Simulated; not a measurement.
Compare A (`C=C=C(C)C`) with its isomer B (`CC=C1CC1`).

Computed with an electronic-structure code on PBE0-D4/def2-TZVP structures; ΔE is electronic, products minus reactants. CBS: MP2 limit from def2 TZ/QZ plus the TZ coupled-cluster correction, frozen cores. DFT in def2-TZVPP.

A:

```xyz
13

C     2.355    0.462    0.024
C     1.078    0.211    0.011
C    -0.202   -0.040   -0.002
C    -1.051    0.144    1.222
C    -0.894   -0.526   -1.242
H     2.741    1.448   -0.219
H     3.080   -0.305    0.279
H    -1.852    0.865    1.028
H    -0.465    0.497    2.070
H    -1.531   -0.801    1.500
H    -1.689    0.169   -1.533
H    -1.368   -1.496   -1.060
H    -0.201   -0.629   -2.076
```

B:

```xyz
13

C    -1.153    1.468   -0.846
C    -0.661    0.060   -0.870
C     0.172   -0.452    0.012
C     0.980   -0.251    1.210
C     0.937   -1.597    0.487
H    -2.245    1.502   -0.773
H    -0.736    2.016    0.000
H    -0.883    1.996   -1.766
H    -1.020   -0.579   -1.675
H     0.483   -0.181    2.173
H     1.893    0.331    1.136
H     1.822   -1.901   -0.063
H     0.412   -2.413    0.974
```

Task: Which isomer does CCSD(T)/CBS put lower? Give the gap. (Best estimate.)

Result: Computed: A, by 30.9 kJ/mol.

Task: Give E(B) − E(A) in kJ/mol with ωB97M-V, CCSD(T)/def2-TZVPP, MP2/def2-TZVPP, PBE-D4, PBE0-D4, HF/def2-TZVPP, r2SCAN-D4. (An estimate is asked.)

Result: the program gave: ωB97M-V 25.9, CCSD(T)/def2-TZVPP 30.7, MP2/def2-TZVPP 22.6, PBE-D4 23.3, PBE0-D4 16.5, HF/def2-TZVPP 36.1, r2SCAN-D4 26.0. None reverses the order clearly.

Largest T1 diagnostic: 0.011.

In def2-TZVPP, CCSD(T) changes the Hartree–Fock value by −5.4 kJ/mol (the triples alone add +1.5 kJ/mol) and MP2 changes it by −13.5 kJ/mol. From PBE to PBE0 (25 % exact exchange), in def2-TZVPP and without D4, E(B) − E(A) moves by −6.8 kJ/mol.

Wall times of runs on species here (13 atoms): PBE-D4/def2-TZVPP single point (2 runs), 1.7 to 2.6 s each; PBE0-D4/def2-TZVPP single point (2 runs), 1.4 to 2.9 s each; wB97M-V/def2-TZVPP single point (2 runs), 7 to 12 s each; B97M-V/def2-TZVPP single point, 9.5 s; CCSD(T)/def2-TZVPP single point (2 runs), 45 s to 3.2 min each; PBE0-D4/def2-TZVP vibrational analysis, 2.8 min. They ran on 4 threads of Arm Neoverse V1 or Intel Xeon 6975P-C. The hosts were shared, and the program was a development build.
